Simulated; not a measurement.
Rock-salt YN, treated with r²SCAN (plane waves, PAW).

Settings: plane-wave cutoff 600 eV, 14×14×14 k mesh, finite displacements, scalar-relativistic PAW data made under PBE.

The cell has the measured lattice: a = 4.877 Å, b = 4.877 Å, c = 4.877 Å, α = 90.00°, β = 90.00°, γ = 90.00°.

**Question.** Predict the zone-centre TO phonon frequency and LO(Γ) frequency.

**Answer.** 
zone-centre TO phonon frequency: 206 cm⁻¹
LO(Γ) frequency: 558 cm⁻¹

Note: the cell isn't this level's own, so it is under some stress, which shifts stiffness and frequencies.

The program is an electronic-structure code.
